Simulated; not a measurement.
**C3H6N2: geometry optimisation, by script**

What geometry does C3H6N2 take? Wanted for C3H6N2: a geometry optimisation. SMILES: CC1=NCN1.

Program: the Python package of the program. Level of theory: r2SCAN+D4/cc-pVDZ. These are calculated values, not measurements.

## (1) The structure

Bond lengths: C1–C2 1.420 Å, C2–N3 1.257 Å, N3–C4 1.528 Å, C2–N5 1.373 Å, C4–N5 1.475 Å, C1–H6 1.122 Å, C1–H7 1.134 Å, C1–H8 1.041 Å, C4–H9 1.079 Å, C4–H10 1.052 Å, N5–H11 1.000 Å. Angles (14 of 19 angles, heavy atoms first): C1–C2–N3 131.6°, C1–C2–N5 131.9°, N3–C2–N5 96.4°, C2–N3–C4 92.1°, N3–C4–N5 81.5°, C2–N5–C4 89.9°, C2–C1–H6 111.3°, C2–C1–H7 108.5°, C2–C1–H8 112.4°, N3–C4–H9 111.2°, N3–C4–H10 112.6°, N5–C4–H9 114.7°, N5–C4–H10 113.4°, C2–N5–H11 110.5°.

The script holds or builds the structure itself.

## (2) The code

The input, c3h6n2.py:

```python
'''Geometry optimisation of C3H6N2.'''

from dataclasses import dataclass
import itertools

import dft as az
from ase.data import atomic_numbers, covalent_radii
import numpy as np


@dataclass
class RunConfig:
    basis_set: str = 'cc-pVDZ'
    functional: str = 'r2scan'
    dispersion: str = 'd4'


cfg = RunConfig()

geometry_ang = [
    ('C', (-1.6509, -0.3551, -0.0689)),
    ('C', (-0.2593, -0.1419, 0.1152)),
    ('N', (0.4552, -0.141, 1.1488)),
    ('C', (1.7212, 0.1421, 0.3406)),
    ('N', (0.7632, 0.0617, -0.7777)),
    ('H', (-2.2351, -0.0369, 0.8351)),
    ('H', (-2.0146, 0.3344, -0.892)),
    ('H', (-1.8687, -1.3351, -0.3434)),
    ('H', (2.0991, 1.1331, 0.5402)),
    ('H', (2.4025, -0.6585, 0.3647)),
    ('H', (0.6528, 0.9403, -1.242)),
]
c3h6n2 = az.Crystal.molecule()
for symbol, xyz in geometry_ang:
    c3h6n2 = c3h6n2.atom(symbol, xyz)

base = (
    c3h6n2.calculation()
    .basis(gaussian=cfg.basis_set)
    .functional(cfg.functional, dispersion=cfg.dispersion)
)
symbols = [site.symbol for site in c3h6n2.cartesian_sites]
start = np.array([site.position_ang for site in c3h6n2.cartesian_sites], dtype=float)
r = base.relax(force_tolerance=0.005).run(threads=1).report
end = np.array(r['positions_ang'])

print(f'E = {r["free_energy_ev"]:.6f} eV = {r["free_energy_ev"] / 27.211386246:.7f} Ha')
print('converged:', r['converged'], ' doubts:', r['published_state_doubts'] or 'none')

# pairs closer than 1.2 times the sum of covalent radii, before or after
radius = [covalent_radii[atomic_numbers[s]] for s in symbols]
span = lambda where, i, j: np.linalg.norm(where[i] - where[j])
bonded = [(i, j) for i, j in itertools.combinations(range(len(symbols)), 2) if min(span(start, i, j), span(end, i, j)) < 1.2 * (radius[i] + radius[j])]
print('pair        before    after (A)')
for i, j in bonded:
    print(f'{symbols[i]}{i}-{symbols[j]}{j}'.ljust(10), f'{span(start, i, j):8.4f} {span(end, i, j):8.4f}')
with open('c3h6n2_opt.xyz', 'w') as handle:
    handle.write(f'{len(symbols)}\nrelaxed C3H6N2\n')
    handle.writelines(f'{s:2s} {x:11.6f} {y:11.6f} {z:11.6f}\n' for s, (x, y, z) in zip(symbols, end))
```

## (3) The calls as engine input

The package turns the script's settings into the engine's input:

```yaml
crystal:
  periodic: [false, false, false]
  atoms:
    - { symbol: C, position_ang: [-1.6509, -0.3551, -0.0689] }
    - { symbol: C, position_ang: [-0.2593, -0.1419, 0.1152] }
    - { symbol: "N", position_ang: [0.4552, -0.141, 1.1488] }
    - { symbol: C, position_ang: [1.7212, 0.1421, 0.3406] }
    - { symbol: "N", position_ang: [0.7632, 0.0617, -0.7777] }
    - { symbol: H, position_ang: [-2.2351, -0.0369, 0.8351] }
    - { symbol: H, position_ang: [-2.0146, 0.3344, -0.892] }
    - { symbol: H, position_ang: [-1.8687, -1.3351, -0.3434] }
    - { symbol: H, position_ang: [2.0991, 1.1331, 0.5402] }
    - { symbol: H, position_ang: [2.4025, -0.6585, 0.3647] }
    - { symbol: H, position_ang: [0.6528, 0.9403, -1.242] }
basis:
  gaussian:
    orbitals: cc-pVDZ
hamiltonian:
  xc: r2scan
  dispersion: d4
relax:
  f_tol: 0.005
```

## (4) Launch

Command:

```
$ python c3h6n2.py
```

What it wrote:

```text
E = -6184.254718 eV = -227.2671691 Ha
converged: True  doubts: none
pair        before    after (A)
C0-C1        1.4198   1.4825
C0-H5        1.1224   1.0980
C0-H6        1.1337   1.1028
C0-H7        1.0408   1.1015
C1-N2        1.2565   1.3053
C1-N4        1.3727   1.4112
N2-C3        1.5284   1.4824
C3-N4        1.4747   1.4952
C3-H8        1.0792   1.1023
C3-H9        1.0515   1.1027
N4-H10       0.9999   1.0242
```

Run time: 84 s. Hardware: 1 thread of Arm Neoverse V1, shared host; peak memory 0.23 GiB.

c3h6n2_opt.xyz, as written:

```xyz
11
relaxed C3H6N2
C    -1.684591   -0.285633   -0.061978
C    -0.228561   -0.112758    0.156704
N     0.464851   -0.057453    1.261192
C     1.645327    0.166944    0.393039
N     0.793766   -0.060309   -0.814740
H    -2.187803   -0.384489    0.908910
H    -2.109826    0.578595   -0.599150
H    -1.879535   -1.182080   -0.671659
H     2.050907    1.188930    0.471159
H     2.450190   -0.577652    0.509707
H     0.750676    0.669005   -1.532582
```

## (5) The run's own record

From the engine's report, whether the script printed it or not:

| item | value |
| --- | --- |
| SCF cycles in all | 127 |
| orbitals | 100 |
| total energy (eV) | -6184.25472 |

## (6) The relaxation, step by step

Relaxation path:

```
step  energy from step 1 (eV)  largest force component (eV/Å)
   1                   0.0000                          5.7434
   2                  -0.7877                          1.1807
   3                  -0.8530                          0.6526
   4                  -0.8693                          0.3452
   5                  -0.8789                          0.4370
   6                  -0.8781                          0.7764
   7                  -0.8870                          0.0904
   8                  -0.8889                          0.0228
   9                  -0.8466                          0.6781
  10                  -0.8893                          0.0162
  11                  -0.8893                          0.0510
  12                  -0.8894                          0.0066
  13                  -0.8894                          0.0019
```

Step 1 is the start. Steps 6, 9, 11 were tried and not accepted.

Before: Bond lengths: C1–C2 1.420 Å, C2–N3 1.257 Å, N3–C4 1.528 Å, C2–N5 1.373 Å, C4–N5 1.475 Å, C1–H6 1.122 Å, C1–H7 1.134 Å, C1–H8 1.041 Å, C4–H9 1.079 Å, C4–H10 1.052 Å, N5–H11 1.000 Å. Angles (14 of 19 angles, heavy atoms first): C1–C2–N3 131.6°, C1–C2–N5 131.9°, N3–C2–N5 96.4°, C2–N3–C4 92.1°, N3–C4–N5 81.5°, C2–N5–C4 89.9°, C2–C1–H6 111.3°, C2–C1–H7 108.5°, C2–C1–H8 112.4°, N3–C4–H9 111.2°, N3–C4–H10 112.6°, N5–C4–H9 114.7°, N5–C4–H10 113.4°, C2–N5–H11 110.5°.

After: Bond lengths: C1–C2 1.482 Å, C2–N3 1.305 Å, N3–C4 1.482 Å, C2–N5 1.411 Å, C4–N5 1.495 Å, C1–H6 1.098 Å, C1–H7 1.103 Å, C1–H8 1.102 Å, C4–H9 1.102 Å, C4–H10 1.103 Å, N5–H11 1.024 Å. Angles (14 of 19 angles, heavy atoms first): C1–C2–N3 130.7°, C1–C2–N5 127.9°, N3–C2–N5 101.3°, C2–N3–C4 86.2°, N3–C4–N5 89.8°, C2–N5–C4 82.1°, C2–C1–H6 109.3°, C2–C1–H7 111.0°, C2–C1–H8 110.5°, N3–C4–H9 113.1°, N3–C4–H10 114.7°, N5–C4–H9 114.1°, N5–C4–H10 113.5°, C2–N5–H11 118.6°.

## (7) What came out

| quantity | value |
| --- | --- |
| total energy | -6184.2547 eV |
| dipole moment | 2.62 D |
| moves of the relaxation | 9 |
| energy gained | 0.889 eV |
| last largest force component | 0.0019 eV/Å |

**Reading.** After 9 moves the largest shift is 0.409 Å, of atom 11 (H). These settings explore the input space; basis and method may be short of convergence. The end point is the stationary point reached from this start; no frequency run checks that it is a minimum, and the basis set is modest.
